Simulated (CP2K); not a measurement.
# C5H10O (cyclopentanol) at MNDOD

Aim: the energy difference between two shapes of C5H10O (cyclopentanol) at MNDOD, from 2 runs. 

The results are computed with CP2K 2026.2.

## Step 1: The system as given

C5H10O has 16 atoms, charge 0, and is taken as a singlet. As SMILES, `OC1CCCC1`. Geometry: relaxed at GFN2-xTB. This is one conformer, not always the lowest.

Bond lengths: O1–C2 1.409 Å, C2–C3 1.548 Å, C3–C4 1.533 Å, C4–C5 1.527 Å, C2–C6 1.540 Å, C5–C6 1.526 Å, O1–H7 0.964 Å, C2–H8 1.093 Å, C3–H9 1.091 Å, C3–H10 1.088 Å, C4–H11 1.089 Å, C4–H12 1.091 Å, C5–H13 1.092 Å, C5–H14 1.089 Å, C6–H15 1.090 Å, C6–H16 1.089 Å. Some angles: O1–C2–C3 112.3°, O1–C2–C6 112.3°, C3–C2–C6 105.1°, C2–C3–C4 106.4°, C3–C4–C5 104.2°, C4–C5–C6 102.6°, C2–C6–C5 104.4°, O1–C2–H8 104.0°, C3–C2–H8 111.8°, C6–C2–H8 111.4°.

## Step 2: The energy at MNDOD

Contents of gas.inp:

```
&GLOBAL
  PROJECT_NAME gas
  RUN_TYPE ENERGY
  PRINT_LEVEL MEDIUM
&END GLOBAL

&FORCE_EVAL
  METHOD QUICKSTEP
  &DFT
    &QS
      METHOD MNDOD
      EPS_DEFAULT 1.0E-10
      &SE
        &COULOMB
          CUTOFF [angstrom] 50
          RC_RANGE [angstrom] 0
        &END COULOMB
        &EXCHANGE
          CUTOFF [angstrom] 50
          RC_RANGE [angstrom] 0
        &END EXCHANGE
      &END SE
    &END QS
    &POISSON
      PERIODIC NONE
      POISSON_SOLVER ANALYTIC
    &END POISSON
    &SCF
      SCF_GUESS ATOMIC
      EPS_SCF 1.0E-06
      MAX_SCF 40
      &OT
        MINIMIZER DIIS
        PRECONDITIONER FULL_ALL
      &END OT
      &OUTER_SCF
        EPS_SCF 1.0E-06
        MAX_SCF 8
      &END OUTER_SCF
    &END SCF
    &PRINT
      &MOMENTS
        PERIODIC F
        REFERENCE COM
        MAX_MOMENT 1
      &END MOMENTS
      &MO_CUBES
        NLUMO 5
        NHOMO -1
        WRITE_CUBE F
      &END MO_CUBES
      &HIRSHFELD OFF
      &END HIRSHFELD
    &END PRINT
  &END DFT
  &SUBSYS
    &CELL
      ABC 11.8 12.3 11.8
      PERIODIC NONE
    &END CELL
    &COORD
      O      0.456620     2.023190     0.783670
      C      0.343720     0.629560     0.957640
      C      1.269690    -0.159000     0.000160
      C      0.359490    -1.073450    -0.826850
      C     -1.003590    -0.386740    -0.781740
      C     -1.076860     0.115050     0.657880
      H      0.189820     2.236640    -0.118070
      H      0.613220     0.470260     2.004330
      H      1.791740     0.552120    -0.642290
      H      2.022810    -0.724060     0.545740
      H      0.726830    -1.211550    -1.842850
      H      0.286760    -2.054200    -0.354980
      H     -1.026550     0.452600    -1.480660
      H     -1.821690    -1.059910    -1.032570
      H     -1.316290    -0.712590     1.325890
      H     -1.815730     0.902070     0.804700
    &END COORD
    &TOPOLOGY
      &CENTER_COORDINATES
      &END CENTER_COORDINATES
    &END TOPOLOGY
  &END SUBSYS
&END FORCE_EVAL
```

Command:

```
$ OMP_NUM_THREADS=1 cp2k.psmp gas.inp > gas.out
```

Output:

```text
CP2K| version string:                                       CP2K version 2026.2
[...]
 GLOBAL| Method name                                                        CP2K
[...]
 GLOBAL| Run type                                                         ENERGY
[...]
                             - Atoms:                                         16
[...]
                             - Spherical basis functions:                     34
[...]
 Number of electrons:                                                         36
[...]
     1 OT DIIS     0.15E+00    0.0     0.35124947       -30.4247555135 -3.04E+01
[...]
     5 OT DIIS     0.15E+00    0.0     0.00000068       -40.5840730555 -1.70E-09
  *** SCF run converged in     5 steps ***
  Core-core repulsion energy [eV]:                           3429.64614794400541
  Core Hamiltonian energy [eV]:                             -1712.20147797734080
  Two-electron integral energy [eV]:                        -5643.58692068557957
  Electronic energy [eV]:                                   -4533.99493832013104
  Total energy [eV]:                                        -1104.34879037612541
  Atomic reference energy [eV]:                              1101.66303821218139
  Heat of formation [kcal/mol]:                               -61.93492114834611
[...]
 SE_DIPOLE| Moment [Debye]          0.50108411       1.16675618       1.05471094
 SE_DIPOLE| Derivative [a.u.]       0.00000000       0.00000000       0.00000000
 *** WARNING in qs_scf_post_se.F:140 :: Printing of MO cube files not ***
 *** implemented for Semi-Empirical method.                           ***
 ENERGY| Total FORCE_EVAL ( QS ) energy [hartree]            -40.584073055514381
[...]
```

Run time: 0.66 s. Hardware: 1 thread of Arm Neoverse V1, shared host.

## Step 3: The distorted shape, same level

Contents of calc.inp:

```
&GLOBAL
  PROJECT calc
  RUN_TYPE ENERGY
  PRINT_LEVEL MEDIUM
&END GLOBAL

&FORCE_EVAL
  METHOD Quickstep
  &DFT
    &QS
      METHOD MNDOD
      EPS_DEFAULT 1.0E-10
      &SE
        &COULOMB
          CUTOFF [angstrom] 50
          RC_RANGE [angstrom] 0
        &END COULOMB
        &EXCHANGE
          CUTOFF [angstrom] 50
          RC_RANGE [angstrom] 0
        &END EXCHANGE
      &END SE
    &END QS
    # cluster boundary conditions
    &POISSON
      PERIODIC NONE
      POISSON_SOLVER ANALYTIC
    &END POISSON
    # SCF settings
    &SCF
      SCF_GUESS ATOMIC
      EPS_SCF 1.0E-06
      MAX_SCF 40
      &OT
        MINIMIZER DIIS
        PRECONDITIONER FULL_ALL
      &END OT
      &OUTER_SCF
        EPS_SCF 1.0E-06
        MAX_SCF 8
      &END OUTER_SCF
    &END SCF
    # extra output
    &PRINT
      &MOMENTS
        PERIODIC F
        REFERENCE COM
        MAX_MOMENT 1
      &END MOMENTS
      &MO_CUBES
        NLUMO 5
        NHOMO -1
        WRITE_CUBE F
      &END MO_CUBES
      &HIRSHFELD OFF
      &END HIRSHFELD
    &END PRINT
  &END DFT
  # atoms, cell and kinds
  &SUBSYS
    # vacuum box
    &CELL
      ABC 11.9 12.2 11.9
      PERIODIC NONE
    &END CELL
    &COORD
      O      0.510162     1.993008     0.802921
      C      0.330848     0.648792     0.956674
      C      1.255169    -0.173193     0.010358
      C      0.363945    -1.057080    -0.804109
      C     -1.026522    -0.435412    -0.813579
      C     -1.095964     0.075984     0.627924
      H      0.198901     2.234331    -0.098273
      H      0.624757     0.445236     2.005210
      H      1.765282     0.555285    -0.619928
      H      2.030700    -0.726398     0.534529
      H      0.744926    -1.192621    -1.876654
      H      0.285837    -2.014191    -0.354541
      H     -1.040061     0.438770    -1.491811
      H     -1.825366    -1.056875    -1.015238
      H     -1.315649    -0.665468     1.335417
      H     -1.831754     0.898394     0.787455
    &END COORD
    &TOPOLOGY
      &CENTER_COORDINATES
      &END CENTER_COORDINATES
    &END TOPOLOGY
  &END SUBSYS
&END FORCE_EVAL
```

Command:

```
$ OMP_NUM_THREADS=1 cp2k.psmp -i calc.inp > calc.out 2>&1
```

Output:

```text
CP2K| version string:                                       CP2K version 2026.2
[...]
 GLOBAL| Method name                                                        CP2K
[...]
 GLOBAL| Run type                                                         ENERGY
[...]
                             - Atoms:                                         16
[...]
                             - Spherical basis functions:                     34
[...]
 Number of electrons:                                                         36
[...]
     1 OT DIIS     0.15E+00    0.0     0.35403091       -30.3752854515 -3.04E+01
[...]
     5 OT DIIS     0.15E+00    0.0     0.00000080       -40.5689518887 -2.38E-09
  *** SCF run converged in     5 steps ***
  Core-core repulsion energy [eV]:                           3434.90949503239062
  Core Hamiltonian energy [eV]:                             -1712.08435800149778
  Two-electron integral energy [eV]:                        -5653.52491906487285
  Electronic energy [eV]:                                   -4538.84681753393397
  Total energy [eV]:                                        -1103.93732250154380
  Atomic reference energy [eV]:                              1101.66303821218139
  Heat of formation [kcal/mol]:                               -52.44624579348346
[...]
 SE_DIPOLE| Moment [Debye]          0.65740721       1.02788857       1.00418973
 SE_DIPOLE| Derivative [a.u.]       0.00000000       0.00000000       0.00000000
 *** WARNING in qs_scf_post_se.F:140 :: Printing of MO cube files not ***
 *** implemented for Semi-Empirical method.                           ***
 ENERGY| Total FORCE_EVAL ( QS ) energy [hartree]            -40.568951888698663
[...]
```

It took 0.67 s on 1 thread of Arm Neoverse V1, shared host.

## Step 4: What came out

Level: MNDOD.

| quantity | value |
| --- | --- |
| first shape: total energy | -40.58407 Eh |
| first shape: dipole moment | 1.65 D |
| first shape: heat of formation | -61.9 kcal/mol |
| distorted shape: total energy | -40.56895 Eh |
| distorted shape: dipole moment | 1.58 D |
| distorted shape: heat of formation | -52.4 kcal/mol |
| energy change with the atoms displaced | 0.411 eV |

**Reading.** With the atoms displaced the energy rises by 0.41 eV (39.7 kJ/mol). The first shape isn't relaxed at this level, so the change isn't measured from a minimum. Mulliken charges (first shape) run from -0.31 on O1 to +0.17 on H7. Mulliken charges (distorted shape) run from -0.29 on O1 to +0.17 on H7.
